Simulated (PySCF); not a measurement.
Bonds broken one at a time in the series CF3-X. Isolated molecules, 0 K electronic values unless said otherwise. One relaxed conformer stands for each flexible species; it need not be the lowest. Strings in code marks are SMILES.

The four lowest singlet excitations (Tamm–Dancoff). These are PySCF 2.14.0 with PBE-D3(BJ)/def2-TZVP // B3LYP-D3(BJ)/def2-TZVP values and carry that method's errors. Excitations are Tamm–Dancoff values on a coarser integration grid. The basis has no diffuse functions, so Rydberg states are missing or too high.

```
state  energy (eV)  wavelength (nm)  oscillator strength
-----  -----------  ---------------  -------------------
S1           10.86              114                0.000
S2           10.97              113                0.103
S3           11.47              108                0.004
S4           11.47              108                0.004
```

Q: Name which member gives these states.
A) `FC(F)F`
B) `CC(F)(F)F`
C) `FC(F)(F)F`
D) `F[C](F)(F)[GeH3]`

A: A, `FC(F)F`
